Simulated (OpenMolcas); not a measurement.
# A workflow on BH3O− (SMILES [BH2-]O)

Aim: the energy (ROHF/STO-3G), then the energy (FCI/STO-3G) of BH3O−. 

The calculation is run with OpenMolcas 26.06.

3 further runs of the same task are left out: 1 that didn't finish, 2 set aside as unsound or not needed.

### Step 1. The molecule

BH3O−: 5 atoms, total charge -1, spin state doublet. As SMILES, `[BH2-]O`. The B1–O2 distance was set to 3.819 Å, away from the relaxed value. At this shape a bond of the SMILES string is far longer than usual.

Bond lengths: B1–H3 1.267 Å, B1–H4 1.267 Å, O2–H5 0.963 Å. Angles: H3–B1–H4 109.5°.

### Step 2. A single-point energy at ROHF/STO-3G (run 1)

The input, step1.input:

```
>>> EXPORT MOLCAS_PRINT=2

&GATEWAY
  BasLib=$CurrDir
  Coord
  5
  bohr
  B     -3.36190214    -4.09595303     0.05758373
  O      0.48210693     1.99303745     0.52953905
  H     -2.24274964    -5.93490221     1.10585261
  H     -3.86232052    -4.65517968    -2.21571900
  H      2.06567852     1.73285996    -0.32679034
  Basis=STO-3G
  Group=NoSym

&SEWARD

&SCF
  UHF
  Charge=-1
  Spin=2
  PrOrbitals=1 1

&RASSCF
  FileOrb=$Project.UnaOrb
  Spin=2
  Nactel=1 0 0
  Inactive=8
  Ras2=1
  OutOrbitals=Canonical
  OrbListing=Nothing
```

The basis set STO-3G is read from a file made from the Basis Set Exchange's data (not shown).

Run with:

```bash
$ export MOLCAS_MEM=1860
$ pymolcas step1.input > step1.log
```

Log:

```text
--- Start Module: gateway ---

                                              &GATEWAY

                       available to each process: 1.9 GB of memory, 1 thread

 Basis Set     1 Label: B.STO-3G
 Basis set is read from library:.
 basistype.tbl is not found

 Basis Set     2 Label: O.STO-3G
 Basis set is read from library:.
 basistype.tbl is not found

 Basis Set     3 Label: H.STO-3G
 Basis set is read from library:.
 basistype.tbl is not found

++    Symmetry information:
      ---------------------

                    Character Table for C1

                             E
                    a        1  x, y, xy, Rz, z, xz, Ry, yz, Rx, I
--

++    Basis set information:
      ----------------------

      Basis set label: B.STO-3G.........

      Electronic valence basis set:
      ------------------
      Associated Effective Charge   5.000000 au
      Associated Actual Charge      5.000000 au
      Nuclear Model: Point charge

      Shell  nPrim  nBasis  Cartesian Spherical Contaminant
         s       6       2        X
         p       3       1        X

      Basis set label: O.STO-3G.........

      Electronic valence basis set:
      ------------------
      Associated Effective Charge   8.000000 au
      Associated Actual Charge      8.000000 au
      Nuclear Model: Point charge

      Shell  nPrim  nBasis  Cartesian Spherical Contaminant
         s       6       2        X
         p       3       1        X

      Basis set label: H.STO-3G.........

      Electronic valence basis set:
      ------------------
      Associated Effective Charge   1.000000 au
      Associated Actual Charge      1.000000 au
      Nuclear Model: Point charge

      Shell  nPrim  nBasis  Cartesian Spherical Contaminant
         s       3       1        X
--

++    Molecular structure info:
      -------------------------

                    ************************************************
                    **** Cartesian Coordinates / bohr, angstrom ****
                    ************************************************

     Center  Label                x              y              z                     x              y              z
        1      B1              -3.361902      -4.095953       0.057584             -1.779042      -2.167485       0.030472
        2      O2               0.482107       1.993037       0.529539              0.255120       1.054670       0.280220
        3      H3              -2.242750      -5.934902       1.105853             -1.186812      -3.140615       0.585192
        4      H4              -3.862321      -4.655180      -2.215719             -2.043852      -2.463415      -1.172508
        5      H5               2.065679       1.732860      -0.326790              1.093110       0.916990      -0.172930

                    ***************************************
                    *    InterNuclear Distances / bohr    *
                    ***************************************

               1 B1            2 O2            3 H3            4 H4            5 H5
    1 B1       0.000000
    2 O2       7.216298        0.000000
    3 H3       2.394390        8.402929        0.000000
    4 H4       2.393963        8.402933        3.910695        0.000000
    5 H5       7.973797        1.818981        8.911206        8.917190        0.000000

                    *******************************************
                    *    InterNuclear Distances / angstrom    *
                    *******************************************

               1 B1            2 O2            3 H3            4 H4            5 H5
    1 B1       0.000000
    2 O2       3.818700        0.000000
    3 H3       1.267057        4.446638        0.000000
    4 H4       1.266831        4.446641        2.069451        0.000000
    5 H5       4.219552        0.962563        4.715607        4.718774        0.000000

                    **************************************
                    *    Valence Bond Angles / degree    *
                    **************************************
                          Atom centers                 Phi
                      3 H3       1 B1       4 H4       109.51
--

            Nuclear Potential Energy             17.12909891 au

--- Stop Module: gateway /rc=_RC_ALL_IS_WELL_ ---

--- Start Module: seward ---

                                              &SEWARD

                       available to each process: 1.9 GB of memory, 1 thread

               SEWARD will generate:
                  Multipole Moment integrals up to order  2
                  Kinetic Energy integrals
                  Nuclear Attraction integrals (point charge)
                  One-Electron Hamiltonian integrals
                  Velocity integrals
                  Orbital angular momentum around ( -1.1114  -0.7374   0.2550 )
                  Velocity quadrupole around ( -1.1114  -0.7374   0.2550 )
                  Two-Electron Repulsion integrals

                   Integrals are discarded if absolute value <: 1.00E-14
                   Integral cutoff threshold is set to       <: 1.00E-16

            Nuclear Potential Energy             17.12909891 au

      Basis set specifications :
      Symmetry species         a
      Basis functions           13

--- Stop Module: seward /rc=_RC_ALL_IS_WELL_ ---

--- Start Module: scf ---

                                                &SCF

                       available to each process: 1.9 GB of memory, 1 thread

++    Input section:
      --------------

      Header of the integral files:

[... 10 lines left out ...]
      Nuclear repulsion energy =   17.12909891
[... 41 lines left out ...]
++ Convergence information
                               UHF SCF        iterations: Energy and convergence statistics
[... 41 lines left out ...]
       Convergence after  32 Iterations
[... 3 lines left out ...]
 *                                             SCF/KS-DFT Program, Final results                                             *
 *                                                       Final Results                                                       *
[... 73 lines left out ...]
      Title: Natural orbitals
[... 18 lines left out ...]
      Dipole Moment (debye):
[... 36 lines left out ...]
      Nuclear repulsion energy =   17.12909891
[... 15 lines left out ...]
++    Orbital specifications:
      -----------------------

      Symmetry species                           1
                                                 a
      Frozen orbitals                            0
      Inactive orbitals                          8
      Active orbitals                            1
      RAS1 orbitals                              0
      RAS2 orbitals                              1
      RAS3 orbitals                              0
      Secondary orbitals                         4
      Deleted orbitals                           0
      Number of basis functions                 13
--

++    CI expansion specifications:
      ----------------------------

      Number of CSFs                             1
      Number of determinants                     1
      Number of root(s) required                 1
      Root chosen for geometry opt.              1
      CI root used                               1

      highest root included in the CI            1
      max. size of the explicit Hamiltonian      1
--

++    Optimization specifications:
      ----------------------------

      RASSCF algorithm: Conventional
      Maximum number of macro iterations       200
      Maximum number of SX iterations          100
      Threshold for RASSCF energy            1.000E-08
      Threshold for max MO rotation          1.000E-01
      Threshold for max BLB element          1.000E-04
      Level shift parameter                  5.000E-01
      Make Quasi-Newton update
--

      The MO-coefficients are taken from the file:
      step1.UnaOrb
      Title:UHF natural orbitals

      Total molecular charge   -1.00

      ************************************************************************************************************************
      *                                            Wave function control section                                             *
      ************************************************************************************************************************

                                         RASSCF iterations: Energy and convergence statistics
                                         ----------------------------------------------------

          iter iter root      energy       change     param      element    value   shift minimum  type update hh:mm:ss
 Nr of preliminary CI iterations:   1
        1   1    7    1   -99.24618878    0.00E+00  -2.40E-01*   8  10 1 -4.11E-01*  0.58   0.00    SX    NO    0:00:00
        2   1    9    1   -99.38063680   -1.34E-01* -9.00E-02    5  13 1  1.55E-01*  0.41   0.00    SX    NO    0:00:00
        3   1    8    1   -99.41984673   -3.92E-02* -5.10E-02    5  13 1  9.68E-02*  0.45   0.00    SX    NO    0:00:00
[... 20 lines of this table left out ...]
       24   1    5    1   -99.45736059   -3.15E-09   1.95E-05    3  10 1 -1.85E-05   0.60   1.46    QN   YES    0:00:00
      Convergence after 24 iterations
       25   1    5    1   -99.45736059   -1.18E-09   1.95E-05    3  13 1 -1.57E-05   0.60   1.46    QN   YES    0:00:00

      ************************************************************************************************************************
                                                      Wave function printout:
                       occupation of active orbitals, and spin coupling of open shells (u,d: Spin up or down)
      ************************************************************************************************************************

      Note: transformation to natural orbitals
      has been made, which may change the order of the CSFs.

      printout of CI-coefficients larger than  0.05 for root  1
      energy=     -99.457361
      conf/sym  1     Coeff  Weight
             1  u   1.00000 1.00000

      Natural orbitals and occupation numbers for root  1
      sym 1:   1.000000

      ************************************************************************************************************************
      *                                                    Final results                                                     *
      ************************************************************************************************************************

++    Final optimization conditions:
      ------------------------------

      Average CI energy                             -99.45736059
      RASSCF energy for state  1                    -99.45736059
      Super-CI energy                                -0.00000000
      RASSCF energy change                           -0.00000000
      Max change in MO coefficients               1.698E-05
      Max non-diagonal density matrix element     1.953E-05
      Maximum BLB matrix element                 -1.566E-05
      (orbital pair   3,  13 in symmetry   1)
      Norm of electronic gradient            2.324E-05
--

      Final state energy(ies):
      ------------------------

::    RASSCF root number  1 Total energy:    -99.45736059
      Von Neumann Entropy (Root   1) =  0.50000

      Mulliken population analysis for root number:  1
      -----------------------------------------------

++    Molecular charges:
      ------------------

      Mulliken charges per centre
      ---------------------------

                B1      O2      H3      H4      H5
      Total    4.8234  8.7821  1.1155  1.1155  1.1635

      N-E      0.1766 -0.7821 -0.1155 -0.1155 -0.1635

      Total electronic charge=   17.000000

      Total            charge=   -1.000000
--

      Expectation values of various properties for root number:  1
      -----------------------------------------------------------

++    Molecular properties:
      ---------------------

      Charge (e):
                      =   -1.0000
      Dipole Moment (debye):
      Origin of the operator (angstrom)=   -0.5881   -0.3902    0.1349
                   X= -3.5428E+00               Y= -5.4548E+00               Z= -3.7442E-01           Total=  6.5151E+00
      Center of Charge (angstrom)
                     X=    0.14948336               Y=    0.74545158               Z=    0.21287308
      Quadrupole Moment (debye*angstrom):
      Origin of the operator (angstrom)=   -0.5881   -0.3902    0.1349
                  XX= -1.6140E+01              XY= -6.3762E+00              XZ= -1.4093E+00              YY= -2.5554E+01
                  YZ= -1.3457E+00              ZZ= -1.3823E+01
      In traceless form (debye*angstrom)
                  XX=  3.5486E+00              XY= -9.5643E+00              XZ= -2.1140E+00              YY= -1.0573E+01
                  YZ= -2.0186E+00              ZZ=  7.0240E+00
--

      Mulliken spin population analysis for root number:  1
      ---------------------------------------------------

++    Molecular charges:
      ------------------

      Mulliken spin population per centre
      ---------------------------

                B1      O2      H3      H4      H5
      Total    0.9499  0.0147  0.0177  0.0177  0.0000

      Total electronic spin=    1.000000
--

      Canonical orbitals are written to the RASORB file
      Natural orbitals for root   1 are written to the RASORB.1 file
      Spin density orbitals for root   1 are written to the SPDORB.1 file

--- Stop Module: rasscf /rc=_RC_ALL_IS_WELL_ ---

.##################.
.# Happy landing! #.
.##################.

    Timing: Wall=2.57 User=1.92 System=0.48
```

Wall time 2.8 s (1 thread of Arm Neoverse V2, shared host); peak memory 0.37 GiB.

[end of part 1 of 2]
